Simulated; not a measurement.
The input, for the program:

```yaml
crystal:
  periodic: [false, false, false]
  atoms:
    - {symbol: B, position_ang: [0.000000, 0.000000, 1.809825]}
    - {symbol: Be, position_ang: [0.000000, 0.000000, -0.232573]}
    - {symbol: H, position_ang: [0.000000, 0.000000, -1.577252]}
basis:
  gaussian: {orbitals: aug-cc-pVTZ}
correlation: {method: fci, electrons: all}
scf: {lower_state_search: off}
```

```sh
$ dft run in.yaml --threads 1 --pin off --events-out ev --progress --plain --max-ram 2393MiB
```

One thing in this input was set wrong on purpose, beside settings that are merely unusual. What is the gravest fault, and what does the program do?

Too large for memory. How the run ends: out of memory.
```
these checks for a lower state are left out or cut short: stability, starts, cluster_reference, orbital_swaps, neighbouring_geometries, increment
1247 factors; integrals over basis functions are off by at most 1.6e-7 eV
mean field evaluation 1: about -1080.1411 eV, gradient 1.0e1 eV
mean field evaluation 2: about -1080.1407 eV, gradient 1.0e1 eV
mean field evaluation 4: about -1081.1285 eV, gradient 8.6e-1 eV
mean field evaluation 8: about -1081.1391 eV, gradient 1.6e-3 eV
mean field -1081.13909277 eV, -39.7311288371 hartree, gradient 4.1e-6 eV, S^2 0.000000; 0 other end points of the search recorded, 0 dependent functions left out
reference -1081.13909277 eV, -39.7311288371 hartree; 5, 5 occupied and 110, 110 virtual orbitals, 1247 factors
Error: with its determinants' occupation strings, the run needs 10.53 GiB of memory, and 2.33 GiB are given
refused for memory
```

The run behind this (3 atoms in its input) lasted 7 s of wall time on one thread of Arm Neoverse V2. The host was shared with other jobs. The program was a development build.
